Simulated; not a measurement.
Job for the program: R-PBE/def2-TZVPPD on CH4 (SMILES C) with ghost functions, monomers drawn apart or pushed together. Files ending in .json are basis or fitting sets from the Basis Set Exchange.

Input:
```yaml
crystal:
  periodic: [false, false, false]
  atoms:
    - {symbol: C, position_ang: [0.00177899, -0.09046503, 0.20816642]}
    - {symbol: H, position_ang: [0.38483717, -0.03687533, -0.80989607]}
    - {symbol: H, position_ang: [-0.33411219, -1.10567794, 0.41539288]}
    - {symbol: H, position_ang: [0.79038180, 0.18139651, 0.90802214]}
    - {symbol: H, position_ang: [-0.83479929, 0.59879233, 0.31607937]}
basis:
  gaussian:
    orbitals: def2-TZVPPD.json
    ghost_atoms:
      - {symbol: Si, position_ang: [-0.80082965, 0.23494810, 6.93255336]}
      - {symbol: Cl, position_ang: [1.21650631, 0.66902551, 7.05634993]}
      - {symbol: H, position_ang: [-1.46103829, 1.29384275, 6.14624062]}
      - {symbol: H, position_ang: [-1.34786322, 0.19362126, 8.30290399]}
      - {symbol: H, position_ang: [-0.95945608, -1.07549497, 6.27474984]}
hamiltonian:
  xc: {name: PBE}
scf: {lower_state_search: off}
```

Program output:

```
Functional definition: PBE
[...]
these checks for a lower state are left out or cut short: stability, starts, cluster_reference, orbital_swaps, neighbouring_geometries, increment
integrals: 0.15 GiB planned
1191 factors; their error is unknown
mean field: 0.99 GiB planned
mean field evaluation 1: about -1093.6202 eV, gradient 5.8e1 eV
mean field evaluation 2: about -1085.4037 eV, gradient 7.3e1 eV
mean field evaluation 4: about -1101.1073 eV, gradient 2.4e-1 eV
mean field evaluation 8: about -1101.0898 eV, gradient 4.4e-1 eV
mean field -1101.08999191 eV, -40.4643108571 hartree, gradient 7.8e-6 eV, S^2 0.000000; 0 other end points of the search recorded, 0 dependent functions left out
reference -1101.09002419 eV, -40.4643120434 hartree; 5, 5 occupied and 250, 250 virtual orbitals, 1191 factors
Total energy: -1101.09002419 eV, -40.4643120434 hartree
Checks for a lower state left out: stability, starts, cluster_reference, orbital_swaps, neighbouring_geometries, increment
```

The run converged.

Cost: about 2.4 core-seconds (a rough figure).
